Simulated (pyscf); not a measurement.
Single points on ωB97X-D3(BJ)/def2-SVP structures (PySCF, gas phase).

Problem. What is the homolytic dissociation enthalpy (298 K, ωB97M-D3(BJ)/def2-TZVP) of the C–Ru bond of `[CH3][RuH](=[O])(=[O])=[O]`, to [O=RuH(=O)=O]• + CH₃•?

Solution. C–Ru to [O=RuH(=O)=O]• + CH₃•: 22.2 kJ/mol. The 7 functionals that were run give +18.4 (M06-2X) to +77.8 kJ/mol (PBE). The radicals are drawn with the spin at the cut bond; how far it spreads was not checked. H₃C–RuH(=O)(=O)=O lies 332.4 kJ/mol over its isomer H₃C–Ru(=O)(=O)–OH [singlet] (electronic energy, ωB97M-D3(BJ)/def2-TZVP). Other isomers of [O=RuH(=O)=O]• were not searched in full and may lie lower. One closed-shell reference is unstable to symmetry breaking; treat the single-reference values with care. Open-shell species with a d-block atom are single-reference here; other states, and whether the spin sits on metal or ligand, were not checked. Elements past Kr carry the def2 core potentials, without spin-orbit coupling.
